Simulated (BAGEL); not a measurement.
**A workflow on singlet [C2HF2]+**

We compute a single-point energy (singlet [C2HF2]+, HF/def2-SVP), then the energy (doublet C2HF2, NEVPT2(3,2)/def2-SVP), then a single-point energy (doublet C2HF2, CASPT2(3,2)/def2-SVP) of C2HF2. 

The results are computed with BAGEL 1.2.2.

## 1. Starting point

[C2HF2]+ has 5 atoms, charge +1, and is taken as a singlet. SMILES of the parent species: `[CH]=C(F)F`. The C1–H5 distance was set to 2.466 Å, away from the relaxed value. That shape belongs to the parent species and isn't relaxed for this state. At this shape a bond of the SMILES string is far longer than usual.

Bond lengths: C1–C2 1.301 Å, C2–F3 1.313 Å, C2–F4 1.320 Å. Angles: C1–C2–F3 125.0°, C1–C2–F4 125.4°, F3–C2–F4 109.6°.

## 2. The energy at HF/def2-SVP (density fitting with svp-jkfit) (run 1)

The input, hf.json:

```json
{ "bagel" : [

{
  "title" : "molecule",
  "basis" : "svp",
  "df_basis" : "svp-jkfit",
  "angstrom" : true,
  "geometry" : [
    { "atom" : "C", "xyz" : [    0.762700,    0.013383,    0.698132 ] },
    { "atom" : "C", "xyz" : [    0.954500,   -1.265417,    0.837632 ] },
    { "atom" : "F", "xyz" : [    1.834700,   -1.811017,    1.645532 ] },
    { "atom" : "F", "xyz" : [    0.298300,   -2.212517,    0.192732 ] },
    { "atom" : "H", "xyz" : [   -0.636600,    1.604500,   -0.563400 ] }
  ]
},
{
  "title" : "hf",
  "charge" : 1
},
{
  "title" : "print",
  "file" : "orbitals.molden",
  "orbitals" : true
}

]}
```

On the command line:

```
$ BAGEL_NUM_THREADS=1 BAGEL hf.json > hf.out
```

Output:

```text
* using 1 threads per process

  ===============================================================
  ===============================================================

  *** Geometry ***

  { "atom" : "C", "xyz" : [      1.441294,      0.025290,      1.319278 ] },
  { "atom" : "C", "xyz" : [      1.803744,     -2.391292,      1.582895 ] },
  { "atom" : "F", "xyz" : [      3.467081,     -3.422326,      3.109605 ] },
  { "atom" : "F", "xyz" : [      0.563705,     -4.181051,      0.364211 ] },
  { "atom" : "H", "xyz" : [     -1.203000,      3.032066,     -1.064672 ] },

  Number of auxiliary basis functions:      322

  Since a DF basis is specified, we compute 2- and 3-index integrals:
    o Being stored without compression. Storage requirement is 0.010 GB

  Number of basis functions:       61
  Number of electrons      :       31

    * METHOD: MOLECULE                             0.09

  *** RHF ***

  === Nuclear Repulsion ===
   106.9213562910

      * DIIS with orbital gradients will be used.

  === RHF iteration (svp) ===
      0       -274.10797561          0.02257660           0.02
      1       -274.21171818          0.01455332           0.02
      2       -274.26380087          0.00215839           0.02
      3       -274.26680187          0.00051340           0.02
      4       -274.26703049          0.00023501           0.02
      5       -274.26707665          0.00010104           0.02
      6       -274.26708435          0.00004120           0.02
      7       -274.26708632          0.00001690           0.02
      8       -274.26708660          0.00000735           0.02
      9       -274.26708665          0.00000298           0.02
     10       -274.26708665          0.00000090           0.02
     11       -274.26708665          0.00000037           0.02
     12       -274.26708665          0.00000016           0.02
     13       -274.26708665          0.00000006           0.02
     14       -274.26708665          0.00000003           0.02
     15       -274.26708665          0.00000002           0.02
     16       -274.26708665          0.00000001           0.02
    * SCF iteration converged.

    * Permanent dipole moment:
           (    1.904820,    -3.940650,     1.661418) a.u.

    * METHOD: HF                                   0.42

    * METHOD: PRINT                                0.01

  ===============================================================
```

Wall time 0.65 s (1 thread of Arm Neoverse V1, shared host); peak memory 0.14 GiB.

## 3. Doublet neutral C2HF2: the energy at NEVPT2(3,2)/def2-SVP (density fitting with svp-jkfit) (run 2)

The input, job.json:

```json
{ "bagel": [

{
  "title": "molecule",
  "basis": "svp",
  "df_basis": "svp-jkfit",
  "angstrom": "true",
  "geometry": [
    { "atom": "C", "xyz": [    0.762700,    0.013383,    0.698132 ] },
    { "atom": "C", "xyz": [    0.954500,   -1.265417,    0.837632 ] },
    { "atom": "F", "xyz": [    1.834700,   -1.811017,    1.645532 ] },
    { "atom": "F", "xyz": [    0.298300,   -2.212517,    0.192732 ] },
    { "atom": "H", "xyz": [   -0.636600,    1.604500,   -0.563400 ] }
  ]
},
{ "title": "hf", "charge": 1 },
{ "title": "casscf", "nstate": 1, "nact": 2, "nclosed": 14, "nspin": 1, "active": [14, 16], "maxiter": 200, "natocc": "true" },
{
  "title": "nevpt2",
  "nstate": 1,
  "nact": 2,
  "nclosed": 14,
  "nspin": 1,
  "active": [14, 16],
  "maxiter": 200,
  "natocc": "true",
  "ncore": 4
},
{ "title": "print", "file": "orbitals.molden", "orbitals": "true" }

]}
```

On the command line:

```
$ BAGEL_NUM_THREADS=1 BAGEL job.json > job.out
```

Output:

```text
* using 1 threads per process

  ===============================================================
  ===============================================================

  *** Geometry ***

  { "atom" : "C", "xyz" : [      1.441294,      0.025290,      1.319278 ] },
  { "atom" : "C", "xyz" : [      1.803744,     -2.391292,      1.582895 ] },
  { "atom" : "F", "xyz" : [      3.467081,     -3.422326,      3.109605 ] },
  { "atom" : "F", "xyz" : [      0.563705,     -4.181051,      0.364211 ] },
  { "atom" : "H", "xyz" : [     -1.203000,      3.032066,     -1.064672 ] },

  Number of auxiliary basis functions:      322

  Since a DF basis is specified, we compute 2- and 3-index integrals:
    o Being stored without compression. Storage requirement is 0.010 GB

  Number of basis functions:       61
  Number of electrons      :       31

    * METHOD: MOLECULE                             0.09

  *** RHF ***

  === Nuclear Repulsion ===
   106.9213562910

      * DIIS with orbital gradients will be used.

  === RHF iteration (svp) ===
      0       -274.10797561          0.02257660           0.02
      1       -274.21171818          0.01455332           0.02
      2       -274.26380087          0.00215839           0.02
      3       -274.26680187          0.00051340           0.02
      4       -274.26703049          0.00023501           0.02
      5       -274.26707665          0.00010104           0.02
[... 9 lines of this table left out ...]
     15       -274.26708665          0.00000002           0.02
     16       -274.26708665          0.00000001           0.02
    * SCF iteration converged.

    * Permanent dipole moment:
           (    1.904820,    -3.940650,     1.661418) a.u.

    * METHOD: HF                                   0.42

  ---------------------------
      CASSCF calculation
  ---------------------------

    ==== Active orbitals : =====
         Orbital 14
         Orbital 16
    ============================

    * nstate   :      1
    * nclosed  :     14
    * nact     :      2
    * nvirt    :     45
  === CASSCF iteration (svp) ===

    * Using the second-order algorithm

      0  0      -274.67703075     1.47e-02      0.01

      1  0      -274.69994500     9.19e-04      0.13

      2  0      -274.70005214     1.43e-04      0.12

[... 69 lines of this table left out ...]

     38  0      -274.70005248     9.58e-09      0.07

    * Second-order optimization converged. *

     guess   0:   closed 1.                   open .1

  === FCI iteration ===

      0  0 *    -274.70005248     1.99e-14      0.00

     * ci vector, state   0, <S^2> = 0.7500
       2a     1.0000000000

    * METHOD: CASSCF                               4.03

    * freezing 4 orbitals

  === DF-NEVPT2 calculation ===

    * 3-index integral transformation done
    * assembly done

      NEVPT2 correlation energy:   -0.5723311386      0.08

          (+0)     -0.5259416178
          (+0)'    -0.0005833657
          (+1)     -0.0001732073
          (+1)'    -0.0000000000
          (+2)      0.0000000000
          (-1)     -0.0279407269
          (-1)'    -0.0005838697
          (-2)     -0.0171083513

      NEVPT2 total energy:       -275.2723836230

    * METHOD: NEVPT2                               0.13

    * METHOD: PRINT                                0.01

  ===============================================================
```

Wall time 4.8 s (1 thread of Arm Neoverse V1, shared host); peak memory 0.14 GiB.

## 4. Doublet neutral C2HF2: the energy at CASPT2(3,2)/def2-SVP (density fitting with svp-jkfit) (run 3)

The input, calc.json:

```json
{ "bagel" : [

{
  "title" : "molecule",
  "basis" : "svp",
  "df_basis" : "svp-jkfit",
  "angstrom" : true,
  "geometry" : [
    { "atom" : "C", "xyz" : [       0.762700,       0.013383,       0.698132 ] },
    { "atom" : "C", "xyz" : [       0.954500,      -1.265417,       0.837632 ] },
    { "atom" : "F", "xyz" : [       1.834700,      -1.811017,       1.645532 ] },
    { "atom" : "F", "xyz" : [       0.298300,      -2.212517,       0.192732 ] },
    { "atom" : "H", "xyz" : [      -0.636600,       1.604500,      -0.563400 ] }
  ]
},

{
  "title" : "hf",
  "charge" : 1
},

{
  "title" : "casscf",
  "nstate" : 1,
  "nact" : 2,
  "nclosed" : 14,
  "nspin" : 1,
  "active" : [14, 16],
  "maxiter" : 200,
  "natocc" : true
},

{
  "title" : "print",
  "file" : "orbitals.molden",
  "orbitals" : true
},

{
  "title" : "smith",
  "method" : "caspt2",
  "ms" : true,
  "xms" : true,
  "sssr" : true,
  "shift" : 0.2,
  "shift_imag" : true,
  "ncore" : 4
}

]}
```

On the command line:

```
$ BAGEL_NUM_THREADS=1 BAGEL calc.json > calc.out
```

Output:

```text
* using 1 threads per process

  ===============================================================
  ===============================================================

  *** Geometry ***

  { "atom" : "C", "xyz" : [      1.441294,      0.025290,      1.319278 ] },
  { "atom" : "C", "xyz" : [      1.803744,     -2.391292,      1.582895 ] },
  { "atom" : "F", "xyz" : [      3.467081,     -3.422326,      3.109605 ] },
  { "atom" : "F", "xyz" : [      0.563705,     -4.181051,      0.364211 ] },
  { "atom" : "H", "xyz" : [     -1.203000,      3.032066,     -1.064672 ] },

  Number of auxiliary basis functions:      322

  Since a DF basis is specified, we compute 2- and 3-index integrals:
    o Being stored without compression. Storage requirement is 0.010 GB

  Number of basis functions:       61
  Number of electrons      :       31

    * METHOD: MOLECULE                             0.09

  *** RHF ***

  === Nuclear Repulsion ===
   106.9213562910

      * DIIS with orbital gradients will be used.

[... 6 lines left out ...]
    * SCF iteration converged.
[... 1 line left out ...]
    * Permanent dipole moment:
[... 27 lines left out ...]
    * Second-order optimization converged. *
[... 7 lines left out ...]
     * ci vector, state   0, <S^2> = 0.7500
[... 15 lines left out ...]
    * Zeroth order energy : state  0       -1.5676527775
[... 3 lines left out ...]
      -------------------------------------------  CASPT2 iteration  ---------------------------------------------------
       #      aibj      arbs      arbi      airj      risj      airs      arst      rist         Etot      error   time
      ------------------------------------------------------------------------------------------------------------------

       0  -0.52428  -0.02125  -0.02786  -0.00021   0.00000  -0.00065  -0.00075   0.00000   -0.5749967  0.0021108   0.04
       1  -0.52472  -0.02166  -0.02810  -0.00021   0.00000  -0.00066  -0.00078  -0.00000   -0.5761242  0.0002820   0.03
       2  -0.52475  -0.02168  -0.02808  -0.00021   0.00000  -0.00066  -0.00078  -0.00000   -0.5761566  0.0000464   0.03
       3  -0.52475  -0.02169  -0.02807  -0.00021   0.00000  -0.00066  -0.00078  -0.00000   -0.5761573  0.0000072   0.03
       4  -0.52475  -0.02169  -0.02807  -0.00021   0.00000  -0.00066  -0.00078  -0.00000   -0.5761573  0.0000011   0.04
       5  -0.52475  -0.02169  -0.02807  -0.00021   0.00000  -0.00066  -0.00078   0.00000   -0.5761573  0.0000002   0.04

      ------------------------------------------------------------------------------------------------------------------

    * CASPT2 energy : state  0     -275.2782092272
        w/o shift correction       -275.2762098174
        reference weight              0.8699328248

    * METHOD: SMITH                                0.30

  ===============================================================
```

Wall time 5.1 s (1 thread of Arm Neoverse V1, shared host); peak memory 0.14 GiB.

## 5. Outcome

```
                                  quantity          value
          run 1, HF/def2-SVP: total energy  -274.26709 Eh
           run 1, HF/def2-SVP: HOMO energy      -18.03 eV
           run 1, HF/def2-SVP: LUMO energy      -10.56 eV
         run 1, HF/def2-SVP: HOMO–LUMO gap        7.47 eV
doublet neutral C2HF2, run 2: total energy  -275.27238 Eh
doublet neutral C2HF2, run 3: total energy  -275.27821 Eh
```
